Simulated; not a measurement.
Task: Name a neutral molecule of C, F and H with LUMO energy (PBE/def2-TZVPP) between -1.65 and -1.35 eV and ideal-gas entropy at 298 K and 1 bar (rigid rotor, harmonic PBE0-D4/def2-TZVP) between 293 and 309 J/(mol·K) (PBE0-D4/def2-TZVP geometry).

Result: `C=C1CC1F` (-1.54 eV, 296 J/(mol·K)); `C=C=C(C)F` (-1.39 eV, 309 J/(mol·K)). Other molecules can fit too; these were computed, each in one conformer that needn't be the lowest.

Wall times of runs on species here: PBE0-D4/def2-TZVP vibrational analysis (2 runs), 2.9 to 4.7 min each. They ran on 2 threads of Arm Neoverse V1 or Intel Xeon Platinum 8259CL. Shared hosts; development build.
